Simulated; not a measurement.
## Which is lower?

The two ends of one reaction step of C2H7NO, singlet (PBE0-D4/def2-TZVP).

A:

```tsv
atom	x (Å)	y (Å)	z (Å)
H1	-1.2385	0.0879	-1.9561
C2	1.1770	-1.1131	0.6444
C3	1.2876	0.1635	1.0103
H4	2.0821	0.4803	1.6813
O5	0.5126	1.1916	0.6507
H6	-0.2056	0.8925	0.0413
N7	-1.5745	0.4803	-1.0848
H8	0.3970	-1.4604	-0.0230
H9	1.8846	-1.8391	1.0193
H10	-2.1124	1.3082	-1.3114
H11	-2.2099	-0.1919	-0.6720
```

B:

```json
{"atom": "H1", "x (Å)": "0.5259", "y (Å)": "-1.3073", "z (Å)": "-0.5795"}
{"atom": "C2", "x (Å)": "0.9696", "y (Å)": "-1.2075", "z (Å)": "0.4153"}
{"atom": "C3", "x (Å)": "0.9110", "y (Å)": "0.2318", "z (Å)": "0.8024"}
{"atom": "H4", "x (Å)": "1.4669", "y (Å)": "0.9185", "z (Å)": "0.1293"}
{"atom": "O5", "x (Å)": "0.3229", "y (Å)": "0.6638", "z (Å)": "1.7583"}
{"atom": "H6", "x (Å)": "-1.5873", "y (Å)": "1.0816", "z (Å)": "-0.0593"}
{"atom": "N7", "x (Å)": "-1.4249", "y (Å)": "0.8630", "z (Å)": "-1.0357"}
{"atom": "H8", "x (Å)": "0.4338", "y (Å)": "-1.8274", "z (Å)": "1.1331"}
{"atom": "H9", "x (Å)": "2.0134", "y (Å)": "-1.5279", "z (Å)": "0.3409"}
{"atom": "H10", "x (Å)": "-1.3898", "y (Å)": "1.7445", "z (Å)": "-1.5334"}
{"atom": "H11", "x (Å)": "-2.2415", "y (Å)": "0.3669", "z (Å)": "-1.3715"}
```

Computed with an electronic-structure code (basis: def2-TZVPP); correlated methods freeze the cores. B3LYP uses VWN-RPA correlation.

(1) Which structure is lower at CCSD(T), and by how much? (An estimate is asked for; the value comes from the calculation.)

(2) Do the other methods give the same order? (Judge from chemistry; the calculation decides.)

No T1 diagnostic of these runs exceeds 0.013.

## Answers

(1) By the calculation: B, by 4.54 kcal/mol (electronic energy, against the other). By their contacts, A is a complex of C₂H₄O (C=CO) + NH₃ and B is a complex of C₂H₄O (CC=O) + NH₃.

(2) By the calculation: Not all: SPW92 gives the other order.

```json
{"method": "SPW92", "E(B) − E(A) (kcal/mol)": "2.61"}
{"method": "PBE-D4", "E(B) − E(A) (kcal/mol)": "-2.55"}
{"method": "BLYP-D4", "E(B) − E(A) (kcal/mol)": "-3.70"}
{"method": "r2SCAN-D4", "E(B) − E(A) (kcal/mol)": "-3.34"}
{"method": "B97M-V", "E(B) − E(A) (kcal/mol)": "-5.25"}
{"method": "PBE0-D4", "E(B) − E(A) (kcal/mol)": "-2.97"}
{"method": "B3LYP-D4", "E(B) − E(A) (kcal/mol)": "-3.70"}
{"method": "r2SCAN0-D4", "E(B) − E(A) (kcal/mol)": "-3.32"}
{"method": "BHLYP-D4", "E(B) − E(A) (kcal/mol)": "-4.40"}
{"method": "CAM-B3LYP-D4", "E(B) − E(A) (kcal/mol)": "-3.60"}
{"method": "wB97X-V", "E(B) − E(A) (kcal/mol)": "-5.50"}
{"method": "wB97M-V", "E(B) − E(A) (kcal/mol)": "-4.27"}
{"method": "B2PLYP", "E(B) − E(A) (kcal/mol)": "-4.37"}
{"method": "PBE-QIDH", "E(B) − E(A) (kcal/mol)": "-3.86"}
{"method": "RPA on PBE", "E(B) − E(A) (kcal/mol)": "-5.69"}
{"method": "HF", "E(B) − E(A) (kcal/mol)": "-8.44"}
{"method": "MP2", "E(B) − E(A) (kcal/mol)": "-4.48"}
{"method": "CCSD", "E(B) − E(A) (kcal/mol)": "-5.16"}
{"method": "CCSD(T)", "E(B) − E(A) (kcal/mol)": "-4.54"}
```

For scale, one of the runs: CCSD(T)/def2-TZVPP, 222 basis functions, launched by `dft run in.yaml --threads 4 --pin off --events-out ev --progress --plain --max-ram 9574MiB`. Hardware: 4 CPU threads of an Arm Neoverse V2, shared host. Wall time 66 s; peak host memory 3.7 GiB.
